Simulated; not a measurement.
Input (CCSD(T)/aug-cc-pVTZ):

Input:
```yaml
crystal:
  periodic: [false, false, false]
  atoms:
    - {symbol: O, position_ang: [0.01545466, 0.72381182, -0.07020381]}
    - {symbol: O, position_ang: [-0.01124373, -0.72607760, -0.04190313]}
    - {symbol: H, position_ang: [0.80569804, 0.89668240, 0.46138431]}
    - {symbol: H, position_ang: [-0.83938551, -0.87855617, 0.43547118]}
basis:
  gaussian:
    orbitals: aug-cc-pVTZ
total_charge: 1
magnetization: {spin_polarized: true, initial_magnetization: 1}
correlation: {method: ccsd_t, electrons: outside_noble_gas}
```

End of the output:

```
integrals: 0.45 GiB planned
817 factors; integrals over basis functions are off by at most 8.4e-4 eV
mean field: 0.32 GiB planned
mean field evaluation 1: about -4091.6005 eV, gradient 2.2e1 eV
mean field evaluation 2: about -4091.6006 eV, gradient 2.2e1 eV
mean field evaluation 4: about -4093.2814 eV, gradient 1.7e0 eV
mean field evaluation 8: about -4093.3034 eV, gradient 5.4e-4 eV
mean field evaluation 16: about -4093.3034 eV, gradient 6.3e-4 eV
mean field evaluation 32: about -4093.3372 eV, gradient 1.0e0 eV
mean field evaluation 64: about -4093.3034 eV, gradient 1.0e-5 eV
mean field evaluation 96: about -4093.9651 eV, gradient 1.1e-3 eV
mean field evaluation 128: about -4092.7971 eV, gradient 4.0e-1 eV
mean field -4093.96508450 eV, -150.4504418660 hartree, gradient 1.9e-6 eV, S^2 0.802550; 6 other end points of the search recorded, 0 dependent functions left out
determinant -4093.96508450 eV, -150.4504418660 hartree, with singles and doubles -4106.78827510 eV, -150.9216854289 hartree
determinant -4093.30342366 eV, -150.4261262787 hartree, with singles and doubles -4106.98626139 eV, -150.9289612909 hartree
determinant -4092.79947464 eV, -150.4076064939 hartree, with singles and doubles -4105.69947043 eV, -150.8816725952 hartree
determinant -4093.96508450 eV, -150.4504418660 hartree, with singles and doubles -4106.73223600 eV, -150.9196260300 hartree
determinant -4093.30342366 eV, -150.4261262787 hartree, with singles and doubles -4106.90578534 eV, -150.9260038505 hartree
determinant -4093.96508450 eV, -150.4504418660 hartree, with singles and doubles -4106.90171129 eV, -150.9258541318 hartree
determinant -4093.30342366 eV, -150.4261262787 hartree, with singles and doubles -4106.90698888 eV, -150.9260480800 hartree
2 core orbitals not correlated
reference -4093.30342366 eV, -150.4261262787 hartree; 7, 6 occupied and 129, 130 virtual orbitals, 817 factors
second order -13.60833099 eV of doubles, -0.00000000 eV of singles
coupled cluster: 1.18 GiB planned
cycle   1  -13.05540821 eV  change    1.7e-1 eV  update   8.6e-2
cycle   2  -13.50653021 eV  change   -4.5e-1 eV  update   2.9e-2
cycle   3  -13.60324153 eV  change   -9.7e-2 eV  update   1.4e-2
cycle   4  -13.60195003 eV  change    1.3e-3 eV  update   4.3e-3
cycle   5  -13.60236181 eV  change   -4.1e-4 eV  update   2.1e-3
cycle   6  -13.60326369 eV  change   -9.0e-4 eV  update   1.1e-3
cycle   7  -13.60377382 eV  change   -5.1e-4 eV  update   4.7e-4
cycle   8  -13.60363004 eV  change    1.4e-4 eV  update   1.8e-4
cycle   9  -13.60351384 eV  change    1.2e-4 eV  update   7.9e-5
cycle  10  -13.60356376 eV  change   -5.0e-5 eV  update   2.9e-5
cycle  11  -13.60356713 eV  change   -3.4e-6 eV  update   1.2e-5
coupled cluster: 1.19 GiB planned
perturbative correction -0.64588373 eV, -0.0237357893 hartree
WARN: these amplitudes may be one of several solutions (largest doubles amplitude 0.07, level shift 1.43 eV)
Total energy: -4107.55287451 eV, -150.9497839390 hartree
```

This state (charge 1, doublet) is run at the relaxed geometry of the species with charge 0 and multiplicity 1.

The reference (-4093.3034 eV, S^2 0.776) is a saddle point of the unrestricted Hartree-Fock energy. The lower determinant (-4093.9651 eV) is a minimum, but it gives a slightly higher CCSD energy and a T1 diagnostic of 0.104, against 0.018 for the reference used.

The program attaches cautions to this result: other roots.
